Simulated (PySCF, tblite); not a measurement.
# C3H2F2: bond homolysis, part 3 of 3

tblite 0.8.0 and PySCF 2.14.0. Atoms count from 0. Earlier steps stand in the parts before.

## Step 25: Harmonic vibrations (C₃HF₂ radical, [C]#CC(F)F): PBE0-D3(BJ)/def2-SVP

The job: settings as JSON, then the geometry in Å.

```
{"job": {"xc": "PBE0", "basis": "def2-SVP", "d3": "d3bj", "grid": 2, "kind": "hessian"}, "charge": 0, "multiplicity": 2}
C      1.700231    -0.494610     0.310956
C      0.514642    -0.265239     0.205660
C     -0.917054     0.063783     0.136226
F     -1.659185    -1.019657     0.430488
F     -1.244136     0.475609    -1.102349
H     -1.170015     0.867151     0.850881
```

Standard output:

```text
coarse grid: 6056 points
cycle   1  E = -313.6838857308  dE =  7.442e-01  |g| = 5.090e-01  |ddm| = 2.011e+00
cycle   2  E = -313.6228773979  dE =  6.101e-02  |g| = 6.962e-01  |ddm| = 1.018e+00
cycle   3  E = -313.7861007118  dE = -1.632e-01  |g| = 4.605e-02  |ddm| = 5.370e-01
cycle   4  E = -313.7873783261  dE = -1.278e-03  |g| = 3.026e-02  |ddm| = 7.270e-02
cycle   5  E = -313.7880190151  dE = -6.407e-04  |g| = 1.901e-02  |ddm| = 4.588e-02
cycle   6  E = -313.7883974782  dE = -3.785e-04  |g| = 9.682e-03  |ddm| = 2.670e-02
cycle   7  E = -313.7887698170  dE = -3.723e-04  |g| = 5.690e-03  |ddm| = 3.829e-02
cycle   8  E = -313.7891104246  dE = -3.406e-04  |g| = 2.694e-03  |ddm| = 6.143e-02
cycle   9  E = -313.7891871288  dE = -7.670e-05  |g| = 1.500e-03  |ddm| = 3.210e-02
cycle  10  E = -313.7892026499  dE = -1.552e-05  |g| = 9.671e-04  |ddm| = 1.133e-02
cycle  11  E = -313.7892138301  dE = -1.118e-05  |g| = 4.685e-04  |ddm| = 1.326e-02
cycle  12  E = -313.7892165480  dE = -2.718e-06  |g| = 3.067e-04  |ddm| = 8.029e-03
final grid: 62208 points
cycle  13  E = -313.8339863024  dE = -1.565e-05  |g| = 3.714e-03  |ddm| = 9.023e-03
cycle  14  E = -313.8339809615  dE =  5.341e-06  |g| = 5.440e-03  |ddm| = 6.555e-03
cycle  15  E = -313.8339914202  dE = -1.046e-05  |g| = 8.616e-04  |ddm| = 3.936e-03
cycle  16  E = -313.8339918057  dE = -3.855e-07  |g| = 2.840e-04  |ddm| = 8.916e-04
cycle  17  E = -313.8339918769  dE = -7.119e-08  |g| = 9.537e-05  |ddm| = 3.713e-04
cycle  18  E = -313.8339919170  dE = -4.006e-08  |g| = 6.395e-05  |ddm| = 4.010e-04
cycle  19  E = -313.8339919591  dE = -4.211e-08  |g| = 3.549e-05  |ddm| = 7.155e-04
cycle  20  E = -313.8339919678  dE = -8.753e-09  |g| = 2.209e-05  |ddm| = 3.312e-04
cycle  21  E = -313.8339919701  dE = -2.233e-09  |g| = 1.252e-05  |ddm| = 1.450e-04
cycle  22  E = -313.8339919712  dE = -1.158e-09  |g| = 8.792e-06  |ddm| = 1.037e-04
cycle  23  E = -313.8339919719  dE = -6.767e-10  |g| = 4.143e-06  |ddm| = 1.075e-04
cycle  24  E = -313.8339919720  dE = -1.164e-10  |g| = 2.749e-06  |ddm| = 5.005e-05
cycle  25  E = -313.8339919720  dE = -8.015e-12  |g| = 6.467e-07  |ddm| = 1.280e-05
converged SCF energy = -313.8339919720

mode    cm-1
  1     171.2
  2     210.6
  3     480.9
  4     519.2
  5     645.0
  6     955.3
  7    1168.0
  8    1172.9
  9    1383.2
 10    1388.0
 11    2284.3
 12    3091.5
ZPE 80.568  H(298)-E 95.301  G(298)-E 5.598 kJ/mol  S 300.86 J/(mol K)
```

It took 57 s on 1 thread of Arm Neoverse V2, shared host; peak memory 1.2 GiB.

Zero-point energy 80.57 kJ/mol (xTB gave 73.71).

## Step 26: Single point (C3HF2 radical, [C]#CC(F)F): M06-2X/def2-TZVP

Geometry: PBE0-D3(BJ)/def2-SVP.

The job: settings as JSON, then the geometry in Å.

```
{"job": {"kind": "sp", "xc": "M06-2X", "basis": "def2-TZVP", "grid": 3}, "charge": 0, "multiplicity": 2}
C      1.700231    -0.494610     0.310956
C      0.514642    -0.265239     0.205660
C     -0.917054     0.063783     0.136226
F     -1.659185    -1.019657     0.430488
F     -1.244136     0.475609    -1.102349
H     -1.170015     0.867151     0.850881
```

Standard output:

```text
coarse grid: 28616 points
cycle   1  E = -314.2890349697  dE =  8.839e-01  |g| = 5.280e-01  |ddm| = 1.707e+00
cycle   2  E = -314.2669272144  dE =  2.211e-02  |g| = 6.599e-01  |ddm| = 8.077e-01
cycle   3  E = -314.4071978429  dE = -1.403e-01  |g| = 9.120e-02  |ddm| = 3.564e-01
cycle   4  E = -314.4111116518  dE = -3.914e-03  |g| = 6.657e-02  |ddm| = 1.031e-01
cycle   5  E = -314.4143393640  dE = -3.228e-03  |g| = 2.048e-02  |ddm| = 8.978e-02
cycle   6  E = -314.4153908942  dE = -1.052e-03  |g| = 1.622e-02  |ddm| = 5.863e-02
cycle   7  E = -314.4164491141  dE = -1.058e-03  |g| = 1.426e-02  |ddm| = 6.303e-02
cycle   8  E = -314.4177331690  dE = -1.284e-03  |g| = 1.269e-02  |ddm| = 9.985e-02
cycle   9  E = -314.4196617672  dE = -1.929e-03  |g| = 1.048e-02  |ddm| = 2.497e-01
cycle  10  E = -314.4204114983  dE = -7.497e-04  |g| = 9.869e-03  |ddm| = 1.659e-01
cycle  11  E = -314.4202813337  dE =  1.302e-04  |g| = 9.027e-03  |ddm| = 1.269e-01
cycle  12  E = -314.4202532641  dE =  2.807e-05  |g| = 5.218e-02  |ddm| = 2.170e+00
cycle  13  E = -314.4204202953  dE = -1.670e-04  |g| = 4.940e-02  |ddm| = 2.554e-01
cycle  14  E = -314.4208440177  dE = -4.237e-04  |g| = 4.113e-02  |ddm| = 4.208e-01
cycle  15  E = -314.4213668964  dE = -5.229e-04  |g| = 2.707e-02  |ddm| = 5.158e-01
cycle  16  E = -314.4216574436  dE = -2.905e-04  |g| = 1.215e-02  |ddm| = 3.733e-01
cycle  17  E = -314.4217295830  dE = -7.214e-05  |g| = 2.715e-03  |ddm| = 1.855e-01
cycle  18  E = -314.4217500229  dE = -2.044e-05  |g| = 5.106e-03  |ddm| = 8.385e-02
cycle  19  E = -314.4217505527  dE = -5.298e-07  |g| = 4.974e-03  |ddm| = 2.759e-03
cycle  20  E = -314.4217542393  dE = -3.687e-06  |g| = 8.592e-04  |ddm| = 1.092e-01
final grid: 80688 points
cycle  21  E = -314.4224150965  dE = -1.123e-05  |g| = 1.146e-03  |ddm| = 1.999e-02
cycle  22  E = -314.4224179183  dE = -2.822e-06  |g| = 8.861e-04  |ddm| = 3.890e-03
cycle  23  E = -314.4224192553  dE = -1.337e-06  |g| = 6.418e-04  |ddm| = 2.772e-03
cycle  24  E = -314.4224212714  dE = -2.016e-06  |g| = 5.295e-04  |ddm| = 3.189e-03
cycle  25  E = -314.4224228829  dE = -1.612e-06  |g| = 3.547e-04  |ddm| = 4.244e-03
cycle  26  E = -314.4224239957  dE = -1.113e-06  |g| = 1.369e-04  |ddm| = 5.496e-03
cycle  27  E = -314.4224240629  dE = -6.725e-08  |g| = 3.753e-05  |ddm| = 1.549e-03
cycle  28  E = -314.4224240670  dE = -4.033e-09  |g| = 1.880e-05  |ddm| = 2.622e-04
converged SCF energy = -314.4224240670
```

Wall time 23 s (1 thread of Arm Neoverse V2, shared host); peak memory 0.67 GiB.

## Step 27: Bond homolysis: M06-2X/def2-TZVP

This step combines the energies above: geometries from PBE0-D3(BJ)/def2-SVP, zero-point and thermal terms from PBE0-D3(BJ)/def2-SVP.

The job: settings as JSON, then the geometry in Å.

```
{"job": {"kind": "bd", "cap": 8, "geom": {"xc": "PBE0", "basis": "def2-SVP", "d3": "d3bj", "grid": 1}, "hess": 1, "level": {"xc": "M06-2X", "basis": "def2-TZVP", "grid": 3}}, "charge": 0, "multiplicity": 1}
C      1.721366     0.240924     0.026269
C      0.527287     0.069282     0.090775
C     -0.928713    -0.078719     0.179684
F     -1.259849    -0.917896     1.181723
F     -1.423093    -0.582504    -0.969399
H      2.785693     0.382707    -0.032192
H     -1.415884     0.894964     0.368613
```

Output (the driver's rows laid out field by field):

```text
homolysis bond by bond, M06-2X/def2-TZVP // PBE0-D3(BJ)/def2-SVP

row 1
  atoms                   2 3
  elements                C F
  length                  1.3483
  fragments               formula C3H2F, charge 0, multiplicity 2, smiles C#C[CH]F, kept yes, pieces 1, point_group Cs, largest_spin C 0.713; formula F, charge 0, multiplicity 2, smiles [F], kept yes, pieces 1
  electronic              459.06
  zero_kelvin             440.35
  enthalpy                445.79
  free_energy             401.49

row 2
  atoms                   1 2
  elements                C C
  length                  1.4662
  fragments               formula C2H, charge 0, multiplicity 2, smiles [C]#C, kept yes, pieces 1, point_group Cinfv, largest_spin C 1.187; formula CHF2, charge 0, multiplicity 2, smiles F[CH]F, kept yes, pieces 1, point_group Cs, largest_spin C 0.868
  electronic              522.53
  zero_kelvin             502.77
  enthalpy                508.09
  free_energy             457.8

row 3
  atoms                   2 6
  elements                C H
  length                  1.105
  fragments               formula C3HF2, charge 0, multiplicity 2, smiles C#C[C](F)F, kept yes, pieces 1, point_group C2v, largest_spin C 0.619; formula H, charge 0, multiplicity 2, smiles [H], kept yes, pieces 1
  electronic              417.45
  zero_kelvin             379.15
  enthalpy                386.81
  free_energy             350.0

row 4
  atoms                   0 5
  elements                C H
  length                  1.0753
  fragments               formula C3HF2, charge 0, multiplicity 2, smiles [C]#CC(F)F, kept yes, pieces 1, point_group Cs, largest_spin C 1.196; formula H, charge 0, multiplicity 2, smiles [H], kept yes, pieces 1
  electronic              578.22
  zero_kelvin             547.92
  enthalpy                553.89
  free_energy             518.24
```

It took 5.4 min on 1 thread of Arm Neoverse V2, shared host; peak memory 0.67 GiB.

Some single points behind these values are not shown above.

Dissociation energies (kJ/mol, gas phase, 298 K for the thermal columns):

```csv
bond,fragments,electronic,enthalpy,free energy
C2–F3,C#C[CH]F + [F],459.1,445.8,401.5
C1–C2,[C]#C + F[CH]F,522.5,508.1,457.8
C2–H6,C#C[C](F)F + [H],417.4,386.8,350.0
C0–H5,[C]#CC(F)F + [H],578.2,553.9,518.2
```

## Step 28: Results

This closing draws on all 3 parts.

```
                                    quantity                  value
   strongest single infrared mode (GFN2-xTB)  1004 cm⁻¹, 228 km/mol
                zero-point energy (GFN2-xTB)          24.7 kcal/mol
                                 point group                     Cs
        rotational constants (main isotopes)  10.04, 3.95, 3.00 GHz
       surface potential, least and greatest     -0.73 V and 2.05 V
bond enthalpy (ΔH), C2–F3 (M06-2X/def2-TZVP)           445.8 kJ/mol
bond enthalpy (ΔH), C1–C2 (M06-2X/def2-TZVP)           508.1 kJ/mol
bond enthalpy (ΔH), C2–H6 (M06-2X/def2-TZVP)           386.8 kJ/mol
bond enthalpy (ΔH), C0–H5 (M06-2X/def2-TZVP)           553.9 kJ/mol
```

All 15 modes are real, so the xTB geometry is a minimum. The strongest single mode, at 1004 cm⁻¹, moves mainly C2. Unscaled tight-binding wavenumbers are off by several per cent, some by more. Its intensities can rank the bands wrongly. Relaxing lowered the energy by 0.035 eV in 5 steps; the close pair that moved most is C0–H5, from 1.050 to 1.075 Å (PBE0/def2-SVP). At M06-2X/def2-TZVP the bond enthalpy (ΔH) runs from 386.8 kJ/mol (C2–H6) to 553.9 kJ/mol (C0–H5).
